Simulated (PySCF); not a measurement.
## Computed properties of acetonitrile (C2H3N), SMILES CC#N

acetonitrile (C₂H₃N), SMILES CC#N. Geometry optimised at ωB97X-D3(BJ)/def2-TZVP. The molecule has only one conformer. All values are computed for the isolated molecule unless a solvent is named; none is compared with measurement here.

**Structure.** The optimised structure has C3v symmetry. All 12 harmonic modes at ωB97X-D3(BJ)/def2-TZVP (PySCF) are real, so it is a minimum. With heavy atoms numbered as in [CH3:1][C:2]#[N:3], the shortest bond between them is C2–N3 at 1.148 Å and the longest C1–C2 at 1.462 Å.

**Vibrations.** The strongest infrared lines (harmonic, unscaled, degenerate partners summed) lie at 1482 cm⁻¹ (23 km/mol, H 97 %), 2414 cm⁻¹ (10 km/mol, C 62 %, N 38 %), 1068 cm⁻¹ (4 km/mol, H 67 %, C 33 %). The softest mode is at 389 cm⁻¹ and the zero-point energy is 28.7 kcal/mol.

**Electronic structure.** CAM-B3LYP/def2-TZVPD (PySCF) places the frontier levels at -10.95 and 0.52 eV, a gap of 11.47 eV, and gives a dipole moment of 4.08 D and a mean polarisability of 29.3 bohr³.

**Excitations.** TDA-PBE0/def2-SVPD (PySCF) has S1 at 7.94 eV (156 nm, f = 0.000, dark); the most intense of the 10 singlets computed lies at 10.52 eV (f = 0.14). Strengths of degenerate partners are summed. T1 (TDA) is at 6.42 eV, 1.52 eV under S1. No vertical singlet excitation falls in the visible range (under 3.1 eV).

**NMR.** GIAO shifts at KT2/pcSseg-2 (PySCF) (non-relativistic, atoms alike by connectivity averaged): ¹³C from 2.0 to 111.2 ppm against TMS; ¹H at 1.8 ppm against TMS.
